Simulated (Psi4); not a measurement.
# [CHO2]− (formate(1-)), step by step

Aim: a structure relaxation (singlet [CHO2]−, r2SCAN-3c/def2-mTZVPP), then the energy (doublet CHO2, U-r2SCAN-3c/def2-mTZVPP), then a geometry optimisation (doublet CHO2, U-r2SCAN-3c/def2-mTZVPP), then a single-point energy (singlet [CHO2]−, r2SCAN-3c/def2-mTZVPP) of CHO2. 

The results are computed with Psi4 1.11.

### Step 1. The structure to begin with

[CHO2]−: 4 atoms, total charge -1, spin state singlet. As SMILES, `O=C[O-]`. The shape is that of a GFN2-xTB optimisation. The run starts from this shape.

Bond lengths: O1–C2 1.230 Å, C2–O3 1.230 Å, C2–H4 1.190 Å. Angles: O1–C2–O3 131.6°, O1–C2–H4 114.2°, O3–C2–H4 114.2°.

### Step 2. A structure relaxation at r2SCAN-3c/def2-mTZVPP (density fitting) (run 1)

job.py reads:

```python
import psi4

psi4.set_memory(1600000000)
psi4.set_num_threads(1)
psi4.core.set_output_file('output.dat', False)

m = psi4.geometry("""
-1 1
O     -1.175990     0.014290     0.420220
C     -0.016140    -0.039450     0.015480
O      0.782030    -0.972240    -0.052910
H      0.410090     0.997400    -0.382790
""")

e_tot = psi4.optimize('r2scan-3c')
print(f'total energy {e_tot:.8f} hartree = {e_tot * 27.211386:.5f} eV')
print(m.to_string(dtype='xyz', units='Angstrom'))
for k, v in sorted(psi4.core.scalar_variables().items()):
    print(f'{k:45s} {v:18.10f}')
```

Launch:

```sh
$ python job.py
```

output.dat:

```text
[...]
  Running in c1 symmetry.
[...]
  Nuclear repulsion =   63.251255600489685
[...]
  Multiplicity = 1
[...]
  Nalpha       = 12
  Nbeta        = 12
[...]
    Number of basis functions: 72
[...]
   @DF-RKS iter   1:  -188.83858261325628   -1.97483e-01   1.27987e-02 DIIS/ADIIS
[...]
   @DF-RKS iter   8:  -189.17717323410889   -1.56319e-12   9.67959e-10 DIIS
[...]
    Orbital Energies [Eh]
    ---------------------
    Doubly Occupied:
       1A    -18.673170     2A    -18.673169     3A     -9.892756
       4A     -0.762449     5A     -0.681256     6A     -0.286632
       7A     -0.181144     8A     -0.148358     9A     -0.137196
      10A     -0.007304    11A      0.012793    12A      0.016434
[...]
  @DF-RKS Final Energy:  -189.17717323410889
   => Energetics <=
    Nuclear Repulsion Energy =             62.3652472252498384
    One-Electron Energy =                -389.2625149627692736
    Two-Electron Energy =                 160.8348953655805929
    DFT Exchange-Correlation Energy =     -23.1173096878587181
    Empirical Dispersion Energy =           0.0025088256886586
    VV10 Nonlocal Energy =                  0.0000000000000000
    Total Energy =                       -189.1771732341088921
[...]
 Multipole Moments:
 ------------------------------------------------------------------------------------
     Multipole            Electronic (a.u.)      Nuclear  (a.u.)        Total (a.u.)
 ------------------------------------------------------------------------------------
 L = 1.  Multiply by 2.5417464519 to convert [e a0] to [Debye]
 Dipole X            :         -0.3397842            0.5011972            0.1614130
 Dipole Y            :         -0.8258016            1.2180935            0.3922919
 Dipole Z            :          0.3157974           -0.4658153           -0.1500179
 Magnitude           :                                                    0.4499472
[...]
  -Total Gradient:
     Atom            X                  Y                   Z
    ------   -----------------  -----------------  -----------------
       1       -0.000068390818    -0.000194146957     0.000070130435
       2       -0.000039300431    -0.000095847902     0.000036544462
       3       -0.000087502763    -0.000184538282     0.000074753421
       4       -0.000049635260    -0.000120490719     0.000046117067
[...]
    Final optimized geometry and variables:
    Molecular point group: c1
    Full point group: C1
    Geometry (in Angstrom), charge = -1, multiplicity = 1:
    O           -1.056953933856     0.345061759819     0.299343296646
    C            0.125391793806     0.304747850618    -0.116539836428
    O            0.929152507440    -0.655665987773    -0.180563945799
    H            0.535282773156     1.300934048332    -0.497494626748
[...]
```

The script printed:

```text
Some dependencies such as QCElemental have not yet finished migration to pydantic v2. If issues are encountered please downgrade pydantic or upgrade QCElemental as appropriate
	Energy has increased in a minimization.
	Energy ratio indicates iffy step.
	Intrafrag trust radius decreased to   0.25.
	Energy ratio indicates iffy step.
	Intrafrag trust radius decreased to   0.25.
Optimizer: Optimization complete!
total energy -189.17717323 hartree = -5147.77308 eV
4
-1 1 CHO2
O                    -1.056953933856     0.345061759819     0.299343296646
C                     0.125391793806     0.304747850618    -0.116539836428
O                     0.929152507440    -0.655665987773    -0.180563945799
H                     0.535282773156     1.300934048332    -0.497494626748

CURRENT ENERGY                                   -189.1771732341
CURRENT REFERENCE ENERGY                         -189.1771732341
DD SOLVATION ENERGY                                 0.0000000000
DFT FUNCTIONAL TOTAL ENERGY                      -189.1796820598
DFT TOTAL ENERGY                                 -189.1771732341
DFT VV10 ENERGY                                     0.0000000000
DFT XC ENERGY                                     -23.1173096879
DISPERSION CORRECTION ENERGY                       -0.0004343673
GRID ELECTRONS ALPHA                               12.0000023692
GRID ELECTRONS BETA                                12.0000023692
GRID ELECTRONS TOTAL                               24.0000047384
NUCLEAR REPULSION ENERGY                           62.3652472252
ONE-ELECTRON ENERGY                              -389.2625149628
OPTIMIZATION ITERATIONS                             7.0000000000
PCM POLARIZATION ENERGY                             0.0000000000
PE ENERGY                                           0.0000000000
R2SCAN3C DISPERSION CORRECTION ENERGY              -0.0004343673
SCF ITERATION ENERGY                             -189.1771732341
SCF ITERATIONS                                      8.0000000000
SCF TOTAL ENERGY                                 -189.1771732341
TWO-ELECTRON ENERGY                               160.8348953656
XC GRID RADIAL POINTS                              75.0000000000
XC GRID SPHERICAL POINTS                          302.0000000000
XC GRID TOTAL POINTS                            87546.0000000000
```

Run time: 28 s. Hardware: 1 thread of Intel Xeon 6975P-C (Granite Rapids), shared host; peak memory 0.66 GiB.

Step by step:

| step | energy from the first frame kept (eV) | largest force (eV/Å) |
| --- | --- | --- |
| 0 | 0.0000 | 2.0965 |
| 1 | -0.0502 | 0.8171 |
| 2 | 0.0835 | 2.3708 |
| 3 | -0.0182 | 1.3386 |
| 4 | -0.0561 | 0.2832 |
| 5 | -0.0572 | 0.0441 |
| 6 | -0.0572 | 0.0112 |

After the run. Bond lengths: O1–C2 1.254 Å, C2–O3 1.254 Å, C2–H4 1.143 Å. Angles: O1–C2–O3 130.2°, O1–C2–H4 114.9°, O3–C2–H4 114.9°.

### Step 3. Doublet neutral CHO2: a single-point energy at U-r2SCAN-3c/def2-mTZVPP (density fitting) (run 2)

job.dat reads:

```
memory 1.6 GB

molecule mol {
  0 2
  O
  C 1 1.254004
  O 2 1.254003 1 130.23196
  H 2 1.142596 3 114.88406 1 179.99991
}

set {
  reference uks
}

energy_value, wavefunction = energy('r2scan-3c', return_wfn=True)
print_variables()
```

Launch:

```sh
$ psi4 job.dat job.out -n 1
```

job.out:

```text
[...]
  Running in c1 symmetry.
[...]
  Nuclear repulsion =   62.365251706107962
[...]
  Multiplicity = 2
[...]
  Nalpha       = 12
  Nbeta        = 11
[...]
    Number of basis functions: 72
[...]
   @DF-UKS iter   1:  -188.91758271876682   -3.27986e-01   8.46613e-03 ADIIS/DIIS
[...]
   @DF-UKS iter  10:  -189.05653479931499   -1.16869e-07   8.51200e-07 DIIS
[...]
   @S^2 Observed:                7.572175306E-01
[...]
    Orbital Energies [Eh]
    ---------------------
    Alpha Occupied:
       1A    -19.023301     2A    -19.023294     3A    -10.204182
       4A     -1.095929     5A     -1.019942     6A     -0.613232
       7A     -0.497525     8A     -0.472245     9A     -0.443622
      10A     -0.329651    11A     -0.324713    12A     -0.322872
    Alpha Virtual:
      13A     -0.056736    14A      0.073052    15A      0.106935
      16A      0.152207    17A      0.186365    18A      0.239105
      19A      0.322313    20A      0.398776    21A      0.400522
      22A      0.414487    23A      0.420428    24A      0.468256
      25A      0.477757    26A      0.518655    27A      0.535698
[...]
  @DF-UKS Final Energy:  -189.05653479931499
   => Energetics <=
    Nuclear Repulsion Energy =             62.3652517061079621
    One-Electron Energy =                -381.8676456467243838
    Two-Electron Energy =                 153.2101869494006792
    DFT Exchange-Correlation Energy =     -22.7668819089284433
    Empirical Dispersion Energy =           0.0025541008291724
    VV10 Nonlocal Energy =                  0.0000000000000000
    Total Energy =                       -189.0565347993149885
[...]
 Multipole Moments:
 ------------------------------------------------------------------------------------
     Multipole            Electronic (a.u.)      Nuclear  (a.u.)        Total (a.u.)
 ------------------------------------------------------------------------------------
 L = 1.  Multiply by 2.5417464519 to convert [e a0] to [Debye]
 Dipole X            :          0.0000010           -0.0000015           -0.0000005
 Dipole Y            :         -0.5636376            1.2674106            0.7037730
 Dipole Z            :         -0.2614111            0.5878823            0.3264713
 Magnitude           :                                                    0.7758092
[...]
```

Wall time 7.5 s (1 thread of Intel Xeon 6975P-C (Granite Rapids), shared host); peak memory 0.64 GiB.

### Step 4. Doublet neutral CHO2: a structure relaxation at U-r2SCAN-3c/def2-mTZVPP (density fitting) (run 3)

job.dat reads:

```
memory 1600 MB

molecule geom {
  0 2
  O     -1.192111     0.016366     0.425462
  C     -0.009765    -0.023948     0.009579
  O      0.793996    -0.984361    -0.054445
  H      0.400126     0.972239    -0.371375
  symmetry c1
}

set globals {
  reference uks
}

optimize('r2scan-3c')
```

Launch:

```sh
$ psi4 -i job.dat -o job.out -n 1
```

job.out:

```text
[...]
  Running in c1 symmetry.
[...]
  Nuclear repulsion =   62.365249339681384
[...]
  Multiplicity = 2
[...]
  Nalpha       = 12
  Nbeta        = 11
[...]
    Number of basis functions: 72
[...]
   @DF-UKS iter   1:  -188.91758279860281   -3.27986e-01   8.46613e-03 DIIS/ADIIS
[...]
   @DF-UKS iter   9:  -189.06575909239933   -3.97904e-13   1.66070e-09 DIIS
[...]
   @S^2 Observed:                7.568683486E-01
[...]
    Orbital Energies [Eh]
    ---------------------
    Alpha Occupied:
       1A    -19.026032     2A    -19.026029     3A    -10.204919
       4A     -1.106493     5A     -1.045760     6A     -0.604525
       7A     -0.503619     8A     -0.479544     9A     -0.455331
      10A     -0.340276    11A     -0.331872    12A     -0.306827
    Alpha Virtual:
      13A     -0.039338    14A      0.074602    15A      0.092353
      16A      0.169615    17A      0.181231    18A      0.225159
      19A      0.290140    20A      0.392054    21A      0.407936
      22A      0.408194    23A      0.467104    24A      0.471944
      25A      0.484205    26A      0.500665    27A      0.535090
[...]
  @DF-UKS Final Energy:  -189.06575909239933
   => Energetics <=
    Nuclear Repulsion Energy =             63.1030243564747622
    One-Electron Energy =                -383.1877337497535336
    Two-Electron Energy =                 153.8166562428738757
    DFT Exchange-Correlation Energy =     -22.8004505856882318
    Empirical Dispersion Energy =           0.0027446436937901
    VV10 Nonlocal Energy =                  0.0000000000000000
    Total Energy =                       -189.0657590923993325
[...]
 Multipole Moments:
 ------------------------------------------------------------------------------------
     Multipole            Electronic (a.u.)      Nuclear  (a.u.)        Total (a.u.)
 ------------------------------------------------------------------------------------
 L = 1.  Multiply by 2.5417464519 to convert [e a0] to [Debye]
 Dipole X            :         -0.2561793            0.4721991            0.2160198
 Dipole Y            :         -0.6227091            1.1476390            0.5249298
 Dipole Z            :          0.2383016           -0.4389064           -0.2006048
 Magnitude           :                                                    0.6020450
[...]
  -Total Gradient:
     Atom            X                  Y                   Z
    ------   -----------------  -----------------  -----------------
       1       -0.000068766995    -0.000075489083     0.000012169029
       2       -0.000001942268    -0.000047744111     0.000091126337
       3       -0.000017507163    -0.000101311121    -0.000000218375
       4       -0.000024756287    -0.000049908347     0.000001696596
[...]
    Final optimized geometry and variables:
    Molecular point group: c1
    Full point group: C1
    Geometry (in Angstrom), charge = 0, multiplicity = 2:
    O           -1.066685167076     0.397652231837     0.290447843194
    C            0.084711969657     0.205780183445    -0.078521510588
    O            0.971362812580    -0.629246210506    -0.202009695700
    H            0.504184029341     1.225375114107    -0.468635404077
    Psi4 run time: 0:00:49.09
[...]
```

On the terminal:

```text
Optimizer: Optimization complete!
```

Wall time 50 s (1 thread of Intel Xeon 6975P-C (Granite Rapids), shared host); peak memory 0.67 GiB.

Steps, from the record of the run:

| step | energy from the first frame kept (eV) | largest force (eV/Å) |
| --- | --- | --- |
| 0 | 0.0000 | 3.0420 |
| 1 | -0.2182 | 1.4641 |
| 2 | -0.2472 | 0.4238 |
| 3 | -0.2507 | 0.0971 |
| 4 | -0.2508 | 0.0822 |
| 5 | -0.2365 | 0.6882 |
| 6 | -0.2508 | 0.0733 |
| 7 | -0.2510 | 0.0053 |

After the run. Bond lengths: O1–C2 1.224 Å, C2–O3 1.224 Å, C2–H4 1.169 Å. Angles: O1–C2–O3 144.9°, O1–C2–H4 107.5°, O3–C2–H4 107.5°.

### Step 5. The energy at r2SCAN-3c/def2-mTZVPP (density fitting) (run 4)

calc.dat reads:

```
memory 1.6 GB

molecule {
  -1 1
  O     -1.201842     0.068957     0.416567
  C     -0.050445    -0.122915     0.047597
  O      0.836206    -0.957942    -0.075891
  H      0.369027     0.896680    -0.342517
  symmetry c1
}


energy('r2scan-3c')
```

Launch:

```sh
$ psi4 -i calc.dat -o calc.out -n 1
```

calc.out:

```text
[...]
  Running in c1 symmetry.
[...]
  Nuclear repulsion =   63.103011280198359
[...]
  Multiplicity = 1
[...]
  Nalpha       = 12
  Nbeta        = 12
[...]
    Number of basis functions: 72
[...]
   @DF-RKS iter   1:  -188.83909232080612   -1.74146e-01   1.25695e-02 ADIIS/DIIS
[...]
   @DF-RKS iter   8:  -189.16260069748358   -7.49489e-09   3.37670e-07 DIIS
[...]
    Orbital Energies [Eh]
    ---------------------
    Doubly Occupied:
       1A    -18.681202     2A    -18.681198     3A     -9.892873
       4A     -0.778288     5A     -0.712963     6A     -0.270043
       7A     -0.190135     8A     -0.162935     9A     -0.151552
      10A     -0.021930    11A     -0.009603    12A      0.038808
[...]
  @DF-RKS Final Energy:  -189.16260069748358
   => Energetics <=
    Nuclear Repulsion Energy =             63.1030112801983591
    One-Electron Energy =                -390.4909177547538661
    Two-Electron Energy =                 161.3723641143521661
    DFT Exchange-Correlation Energy =     -23.1497584818106361
    Empirical Dispersion Energy =           0.0027001445303927
    VV10 Nonlocal Energy =                  0.0000000000000000
    Total Energy =                       -189.1626006974835832
[...]
 Multipole Moments:
 ------------------------------------------------------------------------------------
     Multipole            Electronic (a.u.)      Nuclear  (a.u.)        Total (a.u.)
 ------------------------------------------------------------------------------------
 L = 1.  Multiply by 2.5417464519 to convert [e a0] to [Debye]
 Dipole X            :         -0.4162422            0.4721990            0.0559568
 Dipole Y            :         -1.0116748            1.1476392            0.1359645
 Dipole Z            :          0.3870379           -0.4389068           -0.0518690
 Magnitude           :                                                    0.1559099
[...]
```

Run time: 5.4 s. Hardware: 1 thread of Intel Xeon 6975P-C (Granite Rapids), shared host; peak memory 0.63 GiB.

### Step 6. Outcome

| quantity | value |
| --- | --- |
| run 1, r2SCAN-3c/def2-mTZVPP: total energy at the end | -189.17717 Eh |
| run 1, r2SCAN-3c/def2-mTZVPP: HOMO energy | 0.45 eV |
| run 1, r2SCAN-3c/def2-mTZVPP: LUMO energy | 6.56 eV |
| run 1, r2SCAN-3c/def2-mTZVPP: HOMO–LUMO gap (to an unbound level, set by the basis) | 6.12 eV |
| doublet neutral CHO2, run 2: total energy | -189.05653 Eh |
| doublet neutral CHO2, run 2: dipole moment | 1.97 D |
| doublet neutral CHO2, run 2: HOMO energy (highest over α and β) | -7.55 eV |
| doublet neutral CHO2, run 2: LUMO energy (lowest over α and β) | -7.01 eV |
| doublet neutral CHO2, run 2: ⟨S²⟩ | 0.757 |
| doublet neutral CHO2, run 3: total energy at the end | -189.06576 Eh |
| doublet neutral CHO2, run 3: dipole moment | 1.53 D |
| doublet neutral CHO2, run 3: HOMO energy (highest over α and β) | -8.10 eV |
| doublet neutral CHO2, run 3: LUMO energy (lowest over α and β) | -6.31 eV |
| doublet neutral CHO2, run 3: ⟨S²⟩ | 0.757 |
| run 4, r2SCAN-3c/def2-mTZVPP: total energy | -189.16260 Eh |
| run 4, r2SCAN-3c/def2-mTZVPP: HOMO energy | 1.06 eV |
| run 4, r2SCAN-3c/def2-mTZVPP: LUMO energy | 7.04 eV |
| run 4, r2SCAN-3c/def2-mTZVPP: HOMO–LUMO gap (to an unbound level, set by the basis) | 5.98 eV |
| adiabatic ionisation energy (to the doublet neutral, no zero-point term) | 3.032 eV |

**Reading.** The adiabatic ionisation energy (to the doublet neutral, no zero-point term) is 3.03 eV (70 kcal/mol). The optimisation (run 1, r2SCAN-3c/def2-mTZVPP) took 7 steps and changed the energy by -0.057 eV. The HOMO (run 1, r2SCAN-3c/def2-mTZVPP) lies at positive energy, 0.45 eV; only total energies tell whether the electron is bound. The optimisation (doublet neutral CHO2, run 3) took 8 steps and changed the energy by -0.251 eV. The HOMO (run 4, r2SCAN-3c/def2-mTZVPP) lies at positive energy, 1.06 eV; only total energies tell whether the electron is bound.
